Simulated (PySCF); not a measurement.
# triplet CHCl2F at 6 levels

Wanted: a comparison of 6 runs (U-r2SCAN/def2-SVPD, U-revPBE/def2-SVPD, UCAM-B3LYP/def2-SVPD, UM06-L/def2-SVPD, UPBE/def2-SVPD, UPBE0/def2-SVPD) of triplet CHCl2F. 

Program for the calculation: PySCF 2.14.0.

2 further runs of the same task are left out: 2 set aside as unsound or not needed. Runs told in other sessions of the task aren't counted.

## Step 1: Starting point

CHCl2F: 5 atoms, total charge 0, spin state triplet. As SMILES of the parent species, `FC(Cl)Cl`. The shape is that of a PBE0-D4/def2-TZVP optimisation. That shape belongs to the parent species and isn't relaxed for this state.

Bond lengths: F1–C2 1.340 Å, C2–Cl3 1.759 Å, C2–Cl4 1.759 Å, C2–H5 1.088 Å. Angles: F1–C2–Cl3 109.4°, F1–C2–Cl4 109.4°, Cl3–C2–Cl4 111.6°, F1–C2–H5 109.7°, Cl3–C2–H5 108.4°, Cl4–C2–H5 108.4°.

## Step 2: A single-point energy at U-r2SCAN/def2-SVPD (run 1)

start.xyz reads:

```xyz
5

F     -0.590600     0.132500     1.230400
C      0.006400     0.099400     0.030700
Cl     1.459900    -0.886800     0.126900
Cl    -1.120400    -0.525200    -1.167100
H      0.294600     1.106400    -0.262500
```

input.py reads:

```python
from pyscf import gto, dft

molecule = gto.M(
    atom='start.xyz',
    max_memory=1860,
    charge=0,
    spin=2,
    verbose=4,
    basis='def2-svpd',
)

myscf = dft.UKS(molecule, xc='r2scan')
myscf.conv_tol = 1e-10
myscf.grids.level = 5
myscf.kernel()
if not myscf.converged:
    myscf = myscf.newton().run(myscf.mo_coeff, myscf.mo_occ)

energy = myscf.e_tot
print('E(%s) = %.9f' % ('R2SCAN', energy))
```

On the command line:

```sh
$ OMP_NUM_THREADS=1 python input.py
```

Log:

```text
PySCF version 2.14.0

[INPUT] num. atoms = 5
[INPUT] num. electrons = 50
[INPUT] charge = 0
[INPUT] spin (= nelec alpha-beta = 2S) = 2
[INPUT] symmetry False subgroup None
[INPUT] Mole.unit = angstrom
[INPUT] Symbol           X                Y                Z      unit          X                Y                Z       unit  Magmom
[INPUT]  1 F     -0.590600000000   0.132500000000   1.230400000000 AA   -1.116072249168   0.250388711505   2.325119023665 Bohr   0.0
[INPUT]  2 C      0.006400000000   0.099400000000   0.030700000000 AA    0.012094247197   0.187838776782   0.058014592024 Bohr   0.0
[INPUT]  3 Cl     1.459900000000  -0.886800000000   0.126900000000 AA    2.758811169253  -1.675809127264   0.239806245207 Bohr   0.0
[INPUT]  4 Cl    -1.120400000000  -0.525200000000  -1.167100000000 AA   -2.117249149963  -0.992484160622  -2.205499359980 Bohr   0.0
[INPUT]  5 H      0.294600000000   1.106400000000  -0.262500000000 AA    0.556713316297   2.090792984219  -0.496053107698 Bohr   0.0

[... 44 lines left out ...]
[... the frontier-level lines of each cycle are left out ...]
[... 5 lines left out ...]
[... 5 lines left out ...]
[... 5 lines left out ...]
[... 5 lines left out ...]
[... 5 lines left out ...]
[... 5 lines left out ...]
[... 5 lines left out ...]
[... 5 lines left out ...]
[... 5 lines left out ...]
[... 5 lines left out ...]

cycle= 11 E= -1058.20733330906  delta_E= -1.31e-08  |g|= 4.63e-05  |ddm|= 0.000512


cycle= 12 E= -1058.20733331136  delta_E= -2.3e-09  |g|= 2.99e-05  |ddm|= 0.000221


cycle= 13 E= -1058.20733331212  delta_E= -7.55e-10  |g|= 8.39e-06  |ddm|= 0.000118


cycle= 14 E= -1058.20733331216  delta_E= -4.89e-11  |g|= 8.47e-06  |ddm|= 4.31e-05


Extra cycle  E= -1058.2073333121  delta_E= 6.78e-11  |g|= 1.55e-05  |ddm|= 4.96e-05
converged SCF energy = -1058.2073333121  <S^2> = 2.0063604  2S+1 = 3.0042373
E(R2SCAN) = -1058.207333312
```

It took 26 s on 1 thread of AMD EPYC 9R45 (Zen 5), shared host; peak memory 0.6 GiB.

## Step 3: The energy at U-revPBE/def2-SVPD (run 2)

run.py reads:

```python
from pyscf import gto, dft

system = gto.M(
    atom='''
F       -0.590600       0.132500       1.230400
C        0.006400       0.099400       0.030700
Cl       1.459900      -0.886800       0.126900
Cl      -1.120400      -0.525200      -1.167100
H        0.294600       1.106400      -0.262500
''',
    max_memory=1860,
    charge=0,
    verbose=3,
    basis='def2-svpd',
    spin=2,
)

mf = dft.UKS(system)
mf.xc = 'revpbe'
mf.grids.level = 5
mf.conv_tol = 1e-10
mf.kernel()
if not mf.converged:
    mf = mf.newton().run(mf.mo_coeff, mf.mo_occ)

e_tot = mf.e_tot
print('E = %.10f Eh' % e_tot)
```

On the command line:

```sh
$ OMP_NUM_THREADS=1 python run.py
```

Log:

```text
WARN: HOMO -0.0499252364013199 >= LUMO -0.31677695453369

WARN: HOMO -0.090653832598222 >= LUMO -0.292384576606639

WARN: HOMO -0.0708549281987567 >= LUMO -0.28458844592092

WARN: HOMO -0.0636644751621365 >= LUMO -0.292890912638777

WARN: HOMO -0.0747232955916504 >= LUMO -0.29841816380391

WARN: HOMO -0.0699536041454372 >= LUMO -0.294282104528485

WARN: HOMO -0.0704356961341155 >= LUMO -0.294832952743647

WARN: HOMO -0.0707241477574621 >= LUMO -0.29522802214879

WARN: HOMO -0.0707200714028779 >= LUMO -0.295082432817928

WARN: HOMO -0.0706871094924737 >= LUMO -0.295037485806412

WARN: HOMO -0.0706925872314694 >= LUMO -0.295054968708426

WARN: HOMO -0.0706917972193999 >= LUMO -0.295054346083081

WARN: HOMO -0.0706906716719713 >= LUMO -0.295052990674995

WARN: HOMO -0.0706917558883484 >= LUMO -0.295054080197012

WARN: HOMO -0.0706908068985941 >= LUMO -0.29505347616542

converged SCF energy = -1058.1272083786  <S^2> = 2.0028947  2S+1 = 3.0019292
E = -1058.1272083786 Eh
```

Run time: 13 s. Hardware: 1 thread of AMD EPYC 9R45 (Zen 5), shared host; peak memory 0.57 GiB.

Runs 3 to 4 aren't shown in full; the table further down has their settings and results.

## Step 4: The energy at UPBE/def2-SVPD (run 5)

geometry.xyz reads:

```xyz
5
CHCl2F
F     -0.590600     0.132500     1.230400
C      0.006400     0.099400     0.030700
Cl     1.459900    -0.886800     0.126900
Cl    -1.120400    -0.525200    -1.167100
H      0.294600     1.106400    -0.262500
```

input.py reads:

```python
from pyscf import gto, dft

mol = gto.M(
    atom='geometry.xyz',
    basis='def2-svpd',
    verbose=3,
    spin=2,
    max_memory=1860,
    charge=0,
)

calc0 = dft.UKS(mol)
calc0.xc = 'pbe'
calc0.grids.level = 5
calc0.conv_tol = 1e-10
calc0.kernel()
if not calc0.converged:
    calc0 = calc0.newton().run(calc0.mo_coeff, calc0.mo_occ)

e_tot = calc0.e_tot
print(f'total energy: {e_tot:.8f} hartree')
```

On the command line:

```sh
$ OMP_NUM_THREADS=1 python input.py
```

Log:

```text
WARN: HOMO -0.0516498298136505 >= LUMO -0.317757448737563

WARN: HOMO -0.0895899122785835 >= LUMO -0.292702733397292

WARN: HOMO -0.0713582350312882 >= LUMO -0.286151337157235

WARN: HOMO -0.065196204300169 >= LUMO -0.295295733842882

WARN: HOMO -0.0762722627087093 >= LUMO -0.300773216353398

WARN: HOMO -0.0713899021601159 >= LUMO -0.296679868484866

WARN: HOMO -0.0719695013784833 >= LUMO -0.297356384464183

WARN: HOMO -0.0721662746475662 >= LUMO -0.297633448529728

WARN: HOMO -0.0721466024177984 >= LUMO -0.297466544434107

WARN: HOMO -0.0721167998205283 >= LUMO -0.297425542806415

WARN: HOMO -0.0721218007801254 >= LUMO -0.29744128783329

WARN: HOMO -0.0721212049877384 >= LUMO -0.29744076990777

WARN: HOMO -0.0721202127990805 >= LUMO -0.297439647964289

WARN: HOMO -0.0721211214084345 >= LUMO -0.297440544492215

WARN: HOMO -0.0721202492545441 >= LUMO -0.297440005669742

converged SCF energy = -1057.82415194659  <S^2> = 2.0026462  2S+1 = 3.0017636
total energy: -1057.82415195 hartree
```

Wall time 13 s (1 thread of AMD EPYC 9R45 (Zen 5), shared host); peak memory 0.57 GiB.

## Step 5: A single-point energy at UPBE0/def2-SVPD (run 6)

Changes to geometry.xyz since step 4:

```diff
@@ -1,3 +1,3 @@
 5
-CHCl2F
+
 F     -0.590600     0.132500     1.230400
```

run.py reads:

```python
from pyscf import gto, dft

mol = gto.M(
    atom='geometry.xyz',
    verbose=4,
    basis='def2-svpd',
    charge=0,
    spin=2,
    max_memory=1860,
)

calc0 = dft.UKS(mol, xc='pbe0')
calc0.grids.level = 5
calc0.conv_tol = 1e-10
calc0.kernel()
if not calc0.converged:
    calc0 = calc0.newton().run(calc0.mo_coeff, calc0.mo_occ)

e_final = calc0.e_tot
print('E = %.10f Eh' % e_final)
```

On the command line:

```sh
$ OMP_NUM_THREADS=1 python run.py
```

Log:

```text
PySCF version 2.14.0

[INPUT] num. atoms = 5
[INPUT] num. electrons = 50
[INPUT] charge = 0
[INPUT] spin (= nelec alpha-beta = 2S) = 2
[INPUT] symmetry False subgroup None
[INPUT] Mole.unit = angstrom
[INPUT] Symbol           X                Y                Z      unit          X                Y                Z       unit  Magmom
[INPUT]  1 F     -0.590600000000   0.132500000000   1.230400000000 AA   -1.116072249168   0.250388711505   2.325119023665 Bohr   0.0
[INPUT]  2 C      0.006400000000   0.099400000000   0.030700000000 AA    0.012094247197   0.187838776782   0.058014592024 Bohr   0.0
[INPUT]  3 Cl     1.459900000000  -0.886800000000   0.126900000000 AA    2.758811169253  -1.675809127264   0.239806245207 Bohr   0.0
[INPUT]  4 Cl    -1.120400000000  -0.525200000000  -1.167100000000 AA   -2.117249149963  -0.992484160622  -2.205499359980 Bohr   0.0
[INPUT]  5 H      0.294600000000   1.106400000000  -0.262500000000 AA    0.556713316297   2.090792984219  -0.496053107698 Bohr   0.0

[... 46 lines left out ...]
[... the frontier-level lines of each cycle are left out ...]
[... 11 lines left out ...]
[... 11 lines left out ...]
[... 11 lines left out ...]
[... 11 lines left out ...]
[... 11 lines left out ...]
[... 11 lines left out ...]
[... 11 lines left out ...]
[... 5 lines left out ...]

cycle= 17 E= -1057.86768525787  delta_E= -3.68e-09  |g|= 6.17e-05  |ddm|= 0.000286


cycle= 18 E= -1057.86768524364  delta_E= 1.42e-08  |g|= 3.04e-05  |ddm|= 0.000848


cycle= 19 E= -1057.86768523964  delta_E= 4e-09  |g|= 1.55e-05  |ddm|= 0.000937


cycle= 20 E= -1057.86768523973  delta_E= -9.37e-11  |g|= 6.02e-06  |ddm|= 0.000157


Extra cycle  E= -1057.8676852397  delta_E= 2.61e-11  |g|= 1.41e-05  |ddm|= 6.97e-05
converged SCF energy = -1057.8676852397  <S^2> = 2.0071095  2S+1 = 3.004736
E = -1057.8676852397 Eh
```

Wall time 19 s (1 thread of AMD EPYC 9R45 (Zen 5), shared host); peak memory 0.57 GiB.

## Step 6: All runs side by side

| run | level | energy (Eh) | dipole moment (D) | HOMO energy (eV) | ⟨S²⟩ | wall time |
| --- | --- | --- | --- | --- | --- | --- |
| 1 | U-r2SCAN/def2-SVPD | -1058.207333 | 1.15 | -2.13 | 2.006 | 26 s |
| 2 | U-revPBE/def2-SVPD | -1058.127208 | 1.06 | -1.92 | 2.003 | 13 s |
| 3 | UCAM-B3LYP/def2-SVPD | -1058.280737 | 1.14 | -3.92 | 2.010 | 30 s |
| 4 | UM06-L/def2-SVPD | -1058.302866 | 1.12 | -1.68 | 2.005 | 26 s |
| 5 | UPBE/def2-SVPD | -1057.824152 | 1.05 | -1.96 | 2.003 | 13 s |
| 6 | UPBE0/def2-SVPD | -1057.867685 | 1.12 | -2.82 | 2.007 | 19 s |

## Step 7: Outcome

```
                                 quantity           value
                      run 6: total energy  -1057.86769 Eh
                     run 6: dipole moment          1.12 D
run 6: HOMO energy (highest over α and β)        -2.82 eV
                              run 6: ⟨S²⟩           2.007
```

In words: The dipole moment (its size) runs from 1.05 D (UPBE/def2-SVPD) to 1.15 D (U-r2SCAN/def2-SVPD). Totals of different functionals can't be ranked against each other. All runs together took 2.1 min, the longest 30 s.
